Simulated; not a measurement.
## Molecular dynamics, step by step

CHOS2 (charge -1), closed shell, PBE0-D4/def2-SVPD. Settings (timestep in fs, temperature in K; T counts 9 degrees of freedom):

```yaml
hamiltonian: {xc: pbe0, dispersion: d4}
md: {n_steps: 30, timestep: 0.75, temperature: 1000, ensemble: nve, seed: 220, initial_velocities: maxwell_boltzmann}
```

Start:

| atom | x (Å) | y (Å) | z (Å) |
| --- | --- | --- | --- |
| O1 | 0.0365 | -0.4310 | -0.9908 |
| H2 | -0.1121 | 0.4260 | -1.4201 |
| S3 | -0.2179 | 1.5201 | 0.6815 |
| C4 | 0.0297 | -0.1205 | 0.3378 |
| S5 | 0.2638 | -1.3946 | 1.3915 |

```json
{"step": "0", "time (fs)": "0.00", "potential energy less the start (meV)": "0.0", "kinetic energy (meV)": "387.8", "T (K)": "1000"}
{"step": "2", "time (fs)": "1.50", "potential energy less the start (meV)": "48.2", "kinetic energy (meV)": "340.3", "T (K)": "878"}
{"step": "4", "time (fs)": "3.00", "potential energy less the start (meV)": "141.2", "kinetic energy (meV)": "248.0", "T (K)": "640"}
{"step": "6", "time (fs)": "4.50", "potential energy less the start (meV)": "234.1", "kinetic energy (meV)": "155.3", "T (K)": "400"}
{"step": "8", "time (fs)": "6.00", "potential energy less the start (meV)": "307.0", "kinetic energy (meV)": "83.3", "T (K)": "215"}
{"step": "10", "time (fs)": "7.50", "potential energy less the start (meV)": "314.4", "kinetic energy (meV)": "75.8", "T (K)": "196"}
{"step": "12", "time (fs)": "9.00", "potential energy less the start (meV)": "260.6", "kinetic energy (meV)": "128.7", "T (K)": "332"}
{"step": "14", "time (fs)": "10.50", "potential energy less the start (meV)": "198.0", "kinetic energy (meV)": "191.1", "T (K)": "493"}
{"step": "16", "time (fs)": "12.00", "potential energy less the start (meV)": "142.3", "kinetic energy (meV)": "246.3", "T (K)": "635"}
{"step": "18", "time (fs)": "13.50", "potential energy less the start (meV)": "122.5", "kinetic energy (meV)": "265.7", "T (K)": "685"}
{"step": "20", "time (fs)": "15.00", "potential energy less the start (meV)": "158.8", "kinetic energy (meV)": "230.3", "T (K)": "594"}
{"step": "22", "time (fs)": "16.50", "potential energy less the start (meV)": "207.1", "kinetic energy (meV)": "182.2", "T (K)": "470"}
{"step": "24", "time (fs)": "18.00", "potential energy less the start (meV)": "247.9", "kinetic energy (meV)": "141.4", "T (K)": "365"}
{"step": "26", "time (fs)": "19.50", "potential energy less the start (meV)": "278.7", "kinetic energy (meV)": "111.2", "T (K)": "287"}
{"step": "28", "time (fs)": "21.00", "potential energy less the start (meV)": "265.0", "kinetic energy (meV)": "124.9", "T (K)": "322"}
{"step": "30", "time (fs)": "22.50", "potential energy less the start (meV)": "211.2", "kinetic energy (meV)": "177.7", "T (K)": "458"}
```

Step 14, positions (Å) and forces (eV/Å):

```tsv
atom	x	y	z	Fx	Fy	Fz
O1	0.046	-0.422	-0.971	-0.445	0.488	0.500
H2	-0.357	0.380	-1.380	0.620	-0.557	0.427
S3	-0.221	1.527	0.661	-0.025	0.479	0.629
C4	0.064	-0.120	0.416	-0.607	0.999	-3.115
S5	0.257	-1.405	1.371	0.457	-1.409	1.559
```

Step 16, positions (Å) and forces (eV/Å):

```csv
atom,x,y,z,Fx,Fy,Fz
O1,0.047,-0.423,-0.963,-0.551,0.695,0.263
H2,-0.372,0.383,-1.348,0.632,-0.562,0.126
S3,-0.222,1.528,0.660,-0.071,0.715,0.613
C4,0.064,-0.105,0.401,-0.366,-0.189,-2.074
S5,0.258,-1.411,1.374,0.356,-0.659,1.072
```

Step 22, positions (Å) and forces (eV/Å):

```csv
atom,x,y,z,Fx,Fy,Fz
O1,0.048,-0.422,-0.938,-0.236,-0.148,-1.049
H2,-0.365,0.372,-1.286,0.032,0.492,-1.111
S3,-0.224,1.536,0.658,-0.147,1.067,0.466
C4,0.060,-0.070,0.341,0.225,-2.407,1.794
S5,0.260,-1.433,1.383,0.126,0.995,-0.100
```

Last step (30):

```json
{"atom": "O1", "x (Å)": "0.0404", "y (Å)": "-0.4174", "z (Å)": "-0.9328"}
{"atom": "H2", "x (Å)": "-0.2752", "y (Å)": "0.3676", "z (Å)": "-1.4186"}
{"atom": "S3", "x (Å)": "-0.2272", "y (Å)": "1.5556", "z (Å)": "0.6594"}
{"atom": "C4", "x (Å)": "0.0595", "y (Å)": "-0.0761", "z (Å)": "0.3106"}
{"atom": "S5", "x (Å)": "0.2651", "y (Å)": "-1.4517", "z (Å)": "1.3948"}
```

The run took about 67 s on 2 CPU threads of an Arm Neoverse V1 (shared host).
